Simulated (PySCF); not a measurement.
# CPO− (SMILES [O-]C#P): BCCD(T)/STO-3G, part 2 of 2

PySCF 2.14.0. The steps go on from the part before.

## (3) The distorted shape, same level

The input, geometry.xyz:

```xyz
3
COP
O      1.127579     1.346159     0.767837
C      0.076510     0.090600     0.052160
P     -0.853750    -1.018250    -0.581450
```

The input, job.py:

```python
from pyscf import gto, cc
from pyscf.cc.bccd import bccd_kernel_

mol = gto.Mole()
mol.atom = 'geometry.xyz'
mol.basis = 'sto-3g'
mol.charge = -1
mol.verbose = 4
mol.max_memory = 1860
mol.build()

mf = mol.RHF()
mf.conv_tol = 1e-10
mf.kernel()
if not mf.converged:
    mf = mf.newton().run(mf.mo_coeff, mf.mo_occ)

mycc = cc.CCSD(mf, frozen=7).run()
mycc = bccd_kernel_(mycc, diis=True)
e_t = mycc.ccsd_t()
e_tot = mycc.e_tot + e_t
print('Final energy', e_tot)
```

Run with:

```sh
$ OMP_NUM_THREADS=1 python job.py
```

The log of the run:

```text
PySCF version 2.14.0

[INPUT] num. atoms = 3
[INPUT] num. electrons = 30
[INPUT] charge = -1
[INPUT] spin (= nelec alpha-beta = 2S) = 0
[INPUT] symmetry False subgroup None
[INPUT] Mole.unit = angstrom
[INPUT] Symbol           X                Y                Z      unit          X                Y                Z       unit  Magmom
[INPUT]  1 O      1.127579000000   1.346159000000   0.767837000000 AA    2.130815493811   2.543871830118   1.451001638308 Bohr   0.0
[INPUT]  2 C      0.076510000000   0.090600000000   0.052160000000 AA    0.144582945790   0.171209186886   0.098568114657 Bohr   0.0
[INPUT]  3 P     -0.853750000000  -1.018250000000  -0.581450000000 AA   -1.613353678847  -1.924213626338  -1.098781255128 Bohr   0.0

nuclear repulsion = 63.2170062158705
number of shells = 11
number of NR pGTOs = 57
number of NR cGTOs = 19
basis = sto-3g
ecp = {}

******** <class 'pyscf.scf.hf.RHF'> ********
method = RHF
initial guess = minao
damping factor = 0
level_shift factor = 0
DIIS = <class 'pyscf.scf.diis.CDIIS'>
diis_start_cycle = 1
diis_space = 8
diis_damp = 0
SCF conv_tol = 1e-10
SCF conv_tol_grad = None
SCF max_cycles = 50
direct_scf = True
direct_scf_tol = 1e-13
Set gradient conv threshold to 1e-05
Initial guess from minao.
init E= -447.332549626117
  HOMO = -0.204322722652324  LUMO = 0.0279606359647097  gap/eV = 6.32075
cycle= 1 E= -447.472967488416  delta_E= -0.14  |g|= 0.702  |ddm|= 2.68
  HOMO = 0.353826538563331  LUMO = 0.500912904918187  gap/eV = 4.00242
cycle= 2 E= -445.979028046814  delta_E= 1.49  |g|= 2.49  |ddm|= 3.31
  HOMO = 0.19440152547784  LUMO = 0.518160820437626  gap/eV = 8.80994
cycle= 3 E= -447.736348340424  delta_E= -1.76  |g|= 0.17  |ddm|= 2.44
  HOMO = 0.0858169335203711  LUMO = 0.59366052112405  gap/eV = 13.81913
cycle= 4 E= -447.761933366986  delta_E= -0.0256  |g|= 0.138  |ddm|= 0.502
  HOMO = 0.0703641751735016  LUMO = 0.591538886558759  gap/eV = 14.18189
cycle= 5 E= -447.772027858857  delta_E= -0.0101  |g|= 0.045  |ddm|= 0.223
  HOMO = 0.0682439629680965  LUMO = 0.590995985737554  gap/eV = 14.22481
cycle= 6 E= -447.775081104598  delta_E= -0.00305  |g|= 0.0151  |ddm|= 0.18
  HOMO = 0.0673182674990363  LUMO = 0.59142972461488  gap/eV = 14.26180
cycle= 7 E= -447.775374297623  delta_E= -0.000293  |g|= 0.00366  |ddm|= 0.0577
  HOMO = 0.0666987232501939  LUMO = 0.591984292252992  gap/eV = 14.29375
cycle= 8 E= -447.77539577628  delta_E= -2.15e-05  |g|= 0.000666  |ddm|= 0.0203
  HOMO = 0.066784770671738  LUMO = 0.591847767120337  gap/eV = 14.28769
cycle= 9 E= -447.775395992108  delta_E= -2.16e-07  |g|= 0.000219  |ddm|= 0.00179
  HOMO = 0.0667520087156217  LUMO = 0.591892451420629  gap/eV = 14.28980
cycle= 10 E= -447.775396027936  delta_E= -3.58e-08  |g|= 4.99e-05  |ddm|= 0.00092
  HOMO = 0.0667563958429477  LUMO = 0.591893262205989  gap/eV = 14.28970
cycle= 11 E= -447.77539603143  delta_E= -3.49e-09  |g|= 6.36e-06  |ddm|= 0.000255
  HOMO = 0.0667560041922415  LUMO = 0.591893676487719  gap/eV = 14.28972
cycle= 12 E= -447.775396031463  delta_E= -3.31e-11  |g|= 1.17e-06  |ddm|= 1.87e-05
  HOMO = 0.0667559904166807  LUMO = 0.591893683760736  gap/eV = 14.28972
Extra cycle  E= -447.775396031465  delta_E= -2.16e-12  |g|= 9.29e-07  |ddm|= 2.77e-06
converged SCF energy = -447.775396031465

******** <class 'pyscf.cc.ccsd.CCSD'> ********
CC2 = 0
CCSD nocc = 8, nmo = 12
frozen orbitals 7
max_cycle = 50
direct = 0
conv_tol = 1e-07
conv_tol_normt = 1e-05
diis_space = 6
diis_start_cycle = 0
diis_start_energy_diff = 1e+09
Init t2, MP2 energy = -447.963760093664  E_corr(MP2) -0.188364062199388
Init E_corr(CCSD) = -0.188364062199979
cycle = 1  E_corr(CCSD) = -0.172851985223691  dE = 0.015512077  norm(t1,t2) = 0.0822102
cycle = 2  E_corr(CCSD) = -0.188965871547482  dE = -0.0161138863  norm(t1,t2) = 0.0475246
cycle = 3  E_corr(CCSD) = -0.190654023703325  dE = -0.00168815216  norm(t1,t2) = 0.0294157
cycle = 4  E_corr(CCSD) = -0.200185236041633  dE = -0.00953121234  norm(t1,t2) = 0.0213454
cycle = 5  E_corr(CCSD) = -0.201705670761329  dE = -0.00152043472  norm(t1,t2) = 0.00951454
cycle = 6  E_corr(CCSD) = -0.20156649530722  dE = 0.000139175454  norm(t1,t2) = 0.00506502
cycle = 7  E_corr(CCSD) = -0.201571007060066  dE = -4.51175285e-06  norm(t1,t2) = 0.00233551
cycle = 8  E_corr(CCSD) = -0.201766376558701  dE = -0.000195369499  norm(t1,t2) = 0.000837254
cycle = 9  E_corr(CCSD) = -0.201711966257395  dE = 5.44103013e-05  norm(t1,t2) = 0.000304645
cycle = 10  E_corr(CCSD) = -0.201699417793176  dE = 1.25484642e-05  norm(t1,t2) = 9.57762e-05
cycle = 11  E_corr(CCSD) = -0.201690866986725  dE = 8.55080645e-06  norm(t1,t2) = 4.07232e-05
cycle = 12  E_corr(CCSD) = -0.201688256577931  dE = 2.61040879e-06  norm(t1,t2) = 1.74388e-05
cycle = 13  E_corr(CCSD) = -0.201689755021131  dE = -1.4984432e-06  norm(t1,t2) = 8.70936e-06
cycle = 14  E_corr(CCSD) = -0.201690112259538  dE = -3.57238407e-07  norm(t1,t2) = 4.65332e-06
cycle = 15  E_corr(CCSD) = -0.201690443879397  dE = -3.31619859e-07  norm(t1,t2) = 2.16773e-06
cycle = 16  E_corr(CCSD) = -0.20169057794022  dE = -1.34060824e-07  norm(t1,t2) = 1.13789e-06
cycle = 17  E_corr(CCSD) = -0.201690555615667  dE = 2.23245534e-08  norm(t1,t2) = 3.24151e-07
CCSD converged
E(CCSD) = -447.9770865870806  E_corr = -0.2016905556156669
BCCD loop starts.

******** <class 'pyscf.cc.ccsd.CCSD'> ********
CC2 = 0
CCSD nocc = 8, nmo = 12
frozen orbitals 7
max_cycle = 50
direct = 0
conv_tol = 1e-07
conv_tol_normt = 1e-05
diis_space = 6
diis_start_cycle = 0
diis_start_energy_diff = 1e+09
Init E_corr(CCSD) = -0.203715641071808
cycle = 1  E_corr(CCSD) = -0.22890169909499  dE = -0.025186058  norm(t1,t2) = 0.125058
cycle = 2  E_corr(CCSD) = -0.211131328412108  dE = 0.0177703707  norm(t1,t2) = 0.0653044
cycle = 3  E_corr(CCSD) = -0.21736622910664  dE = -0.00623490069  norm(t1,t2) = 0.0670235
cycle = 4  E_corr(CCSD) = -0.217741379724744  dE = -0.000375150618  norm(t1,t2) = 0.019079
cycle = 5  E_corr(CCSD) = -0.217400779465571  dE = 0.000340600259  norm(t1,t2) = 0.00894801
cycle = 6  E_corr(CCSD) = -0.217470326947015  dE = -6.95474814e-05  norm(t1,t2) = 0.00320766
cycle = 7  E_corr(CCSD) = -0.217428602454014  dE = 4.1724493e-05  norm(t1,t2) = 0.000680689
cycle = 8  E_corr(CCSD) = -0.217479441652555  dE = -5.08391985e-05  norm(t1,t2) = 0.000325549
cycle = 9  E_corr(CCSD) = -0.217500114725937  dE = -2.06730734e-05  norm(t1,t2) = 0.000121404
cycle = 10  E_corr(CCSD) = -0.217502182817786  dE = -2.06809185e-06  norm(t1,t2) = 5.76979e-05
cycle = 11  E_corr(CCSD) = -0.217505378440679  dE = -3.19562289e-06  norm(t1,t2) = 2.1945e-05
cycle = 12  E_corr(CCSD) = -0.217506204713666  dE = -8.26272987e-07  norm(t1,t2) = 5.5477e-06
cycle = 13  E_corr(CCSD) = -0.217506718771767  dE = -5.14058101e-07  norm(t1,t2) = 2.08596e-06
cycle = 14  E_corr(CCSD) = -0.21750667444977  dE = 4.43219976e-08  norm(t1,t2) = 9.08541e-07
CCSD converged
E(CCSD) = -447.9737578250546  E_corr = -0.2175066744497697
BCC iter:    0  E:    -447.973757825055  dE:    3.329e-03  |t1|:    2.125e-02

******** <class 'pyscf.cc.ccsd.CCSD'> ********
CC2 = 0
CCSD nocc = 8, nmo = 12
frozen orbitals 7
max_cycle = 50
direct = 0
conv_tol = 1e-07
conv_tol_normt = 1e-05
diis_space = 6
diis_start_cycle = 0
diis_start_energy_diff = 1e+09
Init E_corr(CCSD) = -0.216287041480074
cycle = 1  E_corr(CCSD) = -0.215546560175221  dE = 0.000740481305  norm(t1,t2) = 0.0317743
cycle = 2  E_corr(CCSD) = -0.216981624870254  dE = -0.0014350647  norm(t1,t2) = 0.00836325
cycle = 3  E_corr(CCSD) = -0.216277010719858  dE = 0.00070461415  norm(t1,t2) = 0.00462686
cycle = 4  E_corr(CCSD) = -0.216334398905234  dE = -5.73881854e-05  norm(t1,t2) = 0.000856589
cycle = 5  E_corr(CCSD) = -0.216325530099233  dE = 8.868806e-06  norm(t1,t2) = 0.000438707
cycle = 6  E_corr(CCSD) = -0.216314246696454  dE = 1.12834028e-05  norm(t1,t2) = 6.05619e-05
cycle = 7  E_corr(CCSD) = -0.216316983681358  dE = -2.7369849e-06  norm(t1,t2) = 2.66119e-05
cycle = 8  E_corr(CCSD) = -0.216315609960237  dE = 1.37372112e-06  norm(t1,t2) = 1.44983e-05
cycle = 9  E_corr(CCSD) = -0.216314961825415  dE = 6.48134823e-07  norm(t1,t2) = 7.71919e-06
cycle = 10  E_corr(CCSD) = -0.216315111401184  dE = -1.4957577e-07  norm(t1,t2) = 2.67668e-06
cycle = 11  E_corr(CCSD) = -0.216315076929355  dE = 3.44718294e-08  norm(t1,t2) = 1.53599e-06
CCSD converged
E(CCSD) = -447.9739108255304  E_corr = -0.216315076929355
BCC iter:    1  E:    -447.973910825530  dE:   -1.530e-04  |t1|:    7.652e-03

******** <class 'pyscf.cc.ccsd.CCSD'> ********
CC2 = 0
CCSD nocc = 8, nmo = 12
frozen orbitals 7
max_cycle = 50
direct = 0
conv_tol = 1e-07
conv_tol_normt = 1e-05
diis_space = 6
diis_start_cycle = 0
diis_start_energy_diff = 1e+09
Init E_corr(CCSD) = -0.216533549717533
cycle = 1  E_corr(CCSD) = -0.217234802016461  dE = -0.000701252299  norm(t1,t2) = 0.00858357
cycle = 2  E_corr(CCSD) = -0.216640785333519  dE = 0.000594016683  norm(t1,t2) = 0.00267593
cycle = 3  E_corr(CCSD) = -0.216889525852475  dE = -0.000248740519  norm(t1,t2) = 0.00192645
cycle = 4  E_corr(CCSD) = -0.216882401635424  dE = 7.12421705e-06  norm(t1,t2) = 0.000256214
cycle = 5  E_corr(CCSD) = -0.216881586454268  dE = 8.15181157e-07  norm(t1,t2) = 0.00025632
cycle = 6  E_corr(CCSD) = -0.216887880328373  dE = -6.29387411e-06  norm(t1,t2) = 7.52246e-05
cycle = 7  E_corr(CCSD) = -0.216884531019562  dE = 3.34930881e-06  norm(t1,t2) = 3.55171e-05
cycle = 8  E_corr(CCSD) = -0.216885579873925  dE = -1.04885436e-06  norm(t1,t2) = 8.21938e-06
cycle = 9  E_corr(CCSD) = -0.216885920145003  dE = -3.40271078e-07  norm(t1,t2) = 3.03057e-06
cycle = 10  E_corr(CCSD) = -0.216885764618596  dE = 1.55526407e-07  norm(t1,t2) = 1.07368e-06
cycle = 11  E_corr(CCSD) = -0.21688583577683  dE = -7.11582339e-08  norm(t1,t2) = 6.5525e-07
CCSD converged
E(CCSD) = -447.973810512127  E_corr = -0.2168858357768296
BCC iter:    2  E:    -447.973810512127  dE:    1.003e-04  |t1|:    1.372e-04

******** <class 'pyscf.cc.ccsd.CCSD'> ********
CC2 = 0
CCSD nocc = 8, nmo = 12
frozen orbitals 7
max_cycle = 50
direct = 0
conv_tol = 1e-07
conv_tol_normt = 1e-05
diis_space = 6
diis_start_cycle = 0
diis_start_energy_diff = 1e+09
Init E_corr(CCSD) = -0.216892358648582
cycle = 1  E_corr(CCSD) = -0.216896548625596  dE = -4.18997701e-06  norm(t1,t2) = 0.000186703
cycle = 2  E_corr(CCSD) = -0.21689240567706  dE = 4.14294854e-06  norm(t1,t2) = 6.55351e-05
cycle = 3  E_corr(CCSD) = -0.216895415841642  dE = -3.01016458e-06  norm(t1,t2) = 5.39138e-05
cycle = 4  E_corr(CCSD) = -0.216894447583155  dE = 9.68258487e-07  norm(t1,t2) = 1.07165e-05
cycle = 5  E_corr(CCSD) = -0.216894935827507  dE = -4.88244352e-07  norm(t1,t2) = 9.29976e-06
cycle = 6  E_corr(CCSD) = -0.216894753422808  dE = 1.82404699e-07  norm(t1,t2) = 1.77531e-06
cycle = 7  E_corr(CCSD) = -0.216894814142342  dE = -6.07195342e-08  norm(t1,t2) = 5.61382e-07
CCSD converged
E(CCSD) = -447.9738100203053  E_corr = -0.2168948141423417
BCC iter:    3  E:    -447.973810020305  dE:    4.918e-07  |t1|:    4.404e-05

******** <class 'pyscf.cc.ccsd.CCSD'> ********
CC2 = 0
CCSD nocc = 8, nmo = 12
frozen orbitals 7
max_cycle = 50
direct = 0
conv_tol = 1e-07
conv_tol_normt = 1e-05
diis_space = 6
diis_start_cycle = 0
diis_start_energy_diff = 1e+09
Init E_corr(CCSD) = -0.216894632324349
cycle = 1  E_corr(CCSD) = -0.21689524609808  dE = -6.13773732e-07  norm(t1,t2) = 4.99264e-05
cycle = 2  E_corr(CCSD) = -0.21689543801668  dE = -1.919186e-07  norm(t1,t2) = 1.521e-05
cycle = 3  E_corr(CCSD) = -0.216894906175991  dE = 5.31840689e-07  norm(t1,t2) = 1.1181e-05
cycle = 4  E_corr(CCSD) = -0.216895133522198  dE = -2.27346207e-07  norm(t1,t2) = 1.57553e-06
cycle = 5  E_corr(CCSD) = -0.216895036327444  dE = 9.7194754e-08  norm(t1,t2) = 1.49009e-06
CCSD converged
E(CCSD) = -447.9738099302116  E_corr = -0.2168950363274436
BCC iter:    4  E:    -447.973809930212  dE:    9.009e-08  |t1|:    9.387e-07
CCSD(T) correction = -0.0111647515650957
Final energy -447.98497468177675
```

Wall time 1.4 s (1 thread of Intel Xeon Platinum 8375C at 2.90GHz (Ice Lake), shared host); peak memory 0.12 GiB.

## (4) What came out

What follows sums up all 2 parts.

At BCCD(T)/STO-3G, 7 core orbitals frozen:

| quantity | value |
| --- | --- |
| first shape: total energy | -448.11788 Eh |
| first shape: correlation energy (7 core orbitals frozen) | -196.8 mEh |
| first shape: (T) correction | -19.43 mEh |
| distorted shape: total energy | -447.98497 Eh |
| distorted shape: correlation energy (7 core orbitals frozen) | -209.6 mEh |
| distorted shape: (T) correction | -11.16 mEh |
| energy change with the O1–C2 bond stretched from 1.191 to 1.787 Å | 3.617 eV |

What this shows: With the O1–C2 bond stretched from 1.191 to 1.787 Å the energy rises by 3.62 eV (83 kcal/mol). The first shape isn't relaxed at this level, so the change isn't measured from a minimum. The minimal basis adds a large error of its own. The triples (first shape) make up 9.9 % of the correlation energy. The triples (distorted shape) make up 5.3 % of the correlation energy.
